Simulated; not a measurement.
in.yaml

```yaml
crystal:
  periodic: [false, false, false]
  atoms:
    - {symbol: Hf, position_ang: [0.000000, 0.000000, 0.000000]}
    - {symbol: Ge, position_ang: [0.000000, 0.000000, 2.584400]}
basis:
  gaussian: {orbitals: def2-TZVPP}
total_charge: 1
magnetization: {spin_polarized: false, initial_magnetization: 1}
correlation: {method: fic_mrcisd_q, electrons: outside_noble_gas, active_space: {window: {electrons: 3, orbitals: 3}}}
```

```sh
$ dft run in.yaml --threads 2 --pin off --events-out ev --progress --plain --max-ram 24576MiB --backend cuda --devices 0, --max-vram 18GiB
```

Output:

```
689 factors; integrals over basis functions are off by at most 6.0e-4 eV
mean field evaluation 1: about -57749.5813 eV, gradient 3.2e1 eV
mean field evaluation 2: about -57749.6992 eV, gradient 3.2e1 eV
mean field evaluation 4: about -57754.8078 eV, gradient 4.7e0 eV
mean field evaluation 8: about -57754.9833 eV, gradient 1.1e0 eV
mean field evaluation 16: about -57755.0495 eV, gradient 1.8e-1 eV
mean field evaluation 32: about -57755.0612 eV, gradient 1.0e-5 eV
mean field evaluation 64: about -57755.0742 eV, gradient 1.3e-1 eV
mean field evaluation 96: about -57755.0385 eV, gradient 3.1e-2 eV
mean field evaluation 128: about -57755.1646 eV, gradient 1.9e-2 eV
mean field evaluation 160: about -57753.2970 eV, gradient 1.4e1 eV
...
mean field -57755.25774132 eV, -2122.4665740737 hartree, gradient 2.2e-6 eV, S^2 0.750000; 25 other end points of the search recorded, 0 dependent functions left out
reference -57755.25665393 eV, -2122.4665341128 hartree; 22, 21 occupied and 82, 83 virtual orbitals, 689 factors
state -57755.96089939 eV, -2122.4924146560 hartree
...
state -57755.96089939 eV, -2122.4924146560 hartree; corrected -57760.03786643 eV, -2122.6422404316 hartree
state -57755.71688888 eV, -2122.4834474354 hartree
...
contracted CI cycle   3: correlation -4.01185732 eV, -0.1474330371 hartree, residual 1.06e0 eV
contracted CI cycle   4: correlation -4.05438499 eV, -0.1489959001 hartree, residual 5.32e-1 eV
contracted CI cycle   5: correlation -4.06417126 eV, -0.1493555389 hartree, residual 2.46e-1 eV
contracted CI cycle   6: correlation -4.06611098 eV, -0.1494268224 hartree, residual 1.03e-1 eV
contracted CI cycle   7: correlation -4.06647120 eV, -0.1494400604 hartree, residual 4.69e-2 eV
contracted CI cycle   8: correlation -4.06654549 eV, -0.1494427902 hartree, residual 2.20e-2 eV
contracted CI cycle   9: correlation -4.06655969 eV, -0.1494433123 hartree, residual 9.39e-3 eV
contracted CI cycle  10: correlation -4.06656220 eV, -0.1494434044 hartree, residual 3.72e-3 eV
contracted CI cycle  11: correlation -4.06656263 eV, -0.1494434201 hartree, residual 1.57e-3 eV
contracted CI cycle  12: correlation -4.06656271 eV, -0.1494434231 hartree, residual 6.96e-4 eV
state -57755.71688888 eV, -2122.4834474354 hartree; corrected -57760.46670698 eV, -2122.6580000310 hartree
state -57755.71688888 eV, -2122.4834474354 hartree; corrected -57760.46670698 eV, -2122.6580000310 hartree
the orbitals are reached from a further start. From the first start the search ends at -57755.96077881 eV, -2122.4924102248 hartree
WARN: the results are in doubt because another end's mean lies 0.244 eV lower, and its corrected mean 0.429 eV higher
Total energy: -57760.46670698 eV, -2122.6580000310 hartree
In doubt: another end's mean lies 0.244 eV lower, and its corrected mean 0.429 eV higher
```

Ran on 2 threads of AMD EPYC 7R13 with a shared H100 80 GB, shared host: 11 s wall, 0.81 GiB peak host memory.
